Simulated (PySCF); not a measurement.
An unknown is described by computed data only.

Elements present: C, H and N. Monoisotopic mass: 58.0651 u (electron mass counted); charge +1.

- Triplet: lowest triplet excitation (Tamm–Dancoff): 8.43 eV [TDA wB97X-D/def2-SVPD]
- NMR, other nuclei: isotropic shieldings of nuclei other than C and H, by class: 199 (1 N) ppm [GIAO B97-2/pcSseg-2]
- XPS: C1s 296.0 (×2), C1s 297.7, N1s 415.1 eV [ΔSCF SCAN, pcX-2 on the ionised atom, pcseg-1 elsewhere, spin-free X2C]
- 13C NMR: chemical shifts (computed TMS as zero) by class: 32.0 (1 C), 8.8 (2 C) ppm [GIAO B97-2/pcSseg-2]
- Valence photoelectron: vertical ionisation energy: 16.37 eV [ΔSCF wB97X-D/def2-SVPD]
- Rotational structure: rotational constants A, B, C: 15.682, 6.242, 5.516 GHz [PBE0-D3(BJ)/def2-SVP]
- Polarisability: 39.1 au [wB97X-D/def2-SVPD]
- 1H NMR: chemical shifts (computed TMS as zero) by class: 4.71 (3 H), 3.08 (1 H), 1.75 (2 H), 1.21 (2 H) ppm [GIAO B97-2/pcSseg-2]
- UV, first state: lowest singlet excitation: 8.52 eV (145 nm, f = 0.000) [TDDFT wB97X-D/def2-SVPD]
- Couplings: largest of the computed one-bond spin–spin couplings (means over like bonds): 13C–1H +200.2, 13C–1H +184.3 (×2), 13C–1H +171.3 (×2), 15N–1H -78.3 (×3), 13C–13C +16.4, 13C–13C +14.6 (×2), 15N–13C -4.4 Hz [B3LYP/pcJ-1, spin–dipole term left out for some pairs]

Gas-phase values; electronic properties from PySCF, density fitting. Levels stand in brackets. Isolated species at its PBE0-D3(BJ)/def2-SVP geometry, gas phase. NMR values are class means; diastereotopic atoms form classes of their own.

Problem. Which formula fits the mass and the elements?

Solution. C3H8N (calculated 58.0651). No other formula that holds each of these elements comes within 0.0003 u with a fitting electron parity and a possible valence count.

Problem. Give a SMILES that accounts for the data.

Solution. Numbering: `[NH3+:1][CH:2]1[CH2:3][CH2:4]1`. 3 carbons fall into 2 classes; from least to most shielded: ring sp3 carbon bound to nitrogen [C2] (32.0 ppm), three-membered-ring carbon [C3/C4] (8.8 ppm, 2 C). Hydrogen classes from least to most shielded: 3 H on an ammonium nitrogen, N1 (4.71 ppm, a mean of values up to 1.8 ppm apart in this geometry), 1 H on an sp3 carbon bound to nitrogen, C2 (3.08 ppm), 2 H on 2 three-membered-ring carbons, C3/C4 (1.75 ppm), 2 H on 2 three-membered-ring carbons, C3/C4 (1.21 ppm). The other shieldings belong to: 199 ppm, ammonium nitrogen [N1]. The couplings run between: +200.2 Hz, sp3 carbon bound to nitrogen [C2] and its hydrogen; +184.3 Hz, three-membered-ring carbon [C3] and its hydrogen (with 1 like pair); +171.3 Hz, three-membered-ring carbon [C3] and its hydrogen (with 1 like pair); -78.3 Hz, ammonium nitrogen [N1] and its hydrogen (with 2 like pairs); +16.4 Hz, three-membered-ring carbon [C3] and three-membered-ring carbon [C4]; +14.6 Hz, sp3 carbon bound to nitrogen [C2] and three-membered-ring carbon [C3] (with 1 like pair); -4.4 Hz, ammonium nitrogen [N1] and sp3 carbon bound to nitrogen [C2]. The core levels belong to: C1s 296.0 eV, three-membered-ring carbon [C3/C4]; C1s 297.7 eV, sp3 carbon bound to nitrogen [C2]; N1s 415.1 eV, ammonium nitrogen [N1]. S1 is mainly HOMO−1→LUMO (weight 0.96); the largest Löwdin shares of the orbital it empties are 0.38 on the sp3 carbon bound to nitrogen, 0.20 on each of 2 atoms of one kind (three-membered-ring carbon) and 0.06 on the ammonium nitrogen, of the orbital it fills 0.22 on the ammonium nitrogen, 0.18 on each of 2 atoms of one kind (N–H hydrogen) and 0.17 on an N–H hydrogen. The first electron is taken from the HOMO, whose largest Löwdin shares are 0.35 on each of 2 atoms of one kind (three-membered-ring carbon) and 0.13 on the sp3 carbon bound to nitrogen. The optimised geometry has point group Cs and is an asymmetric top. Structure: `[NH3+]C1CC1`. Computed isomers that give other values at the same levels: `C1C[NH2+]C1` (core binding energies: C1s 296.4, C1s 297.9 (×2), N1s 414.0 eV); `C=[N+](C)C` (rotational constant A: 9.789 GHz; this holds for the one conformer computed); `C=CC[NH3+]` (13C chemical shifts (computed TMS as zero) by class: 149.1 (1 C), 128.4 (1 C), 52.8 (1 C) ppm). The assignments are read from this structure; whether some other isomer fits the data as well wasn't checked.

Timing: 8 timed runs behind this (inputs of 12 atoms) took 15 to 48 s of wall time each (median 22 s), on one thread of Arm Neoverse V1 (where recorded). Of these: B3LYP/pcJ-1 indirect spin-spin coupling, 15 s; B97-2/pcSseg-2 NMR shielding (2 runs), 24 s each; PBE0-D3(BJ)/def2-SVP geometry optimisation (2 runs), 21 to 28 s each; TDDFT wB97X-D/def2-SVPD, 48 s. The times give a sense of scale, and aren't a controlled comparison. Some hosts were shared, so the times are rough.
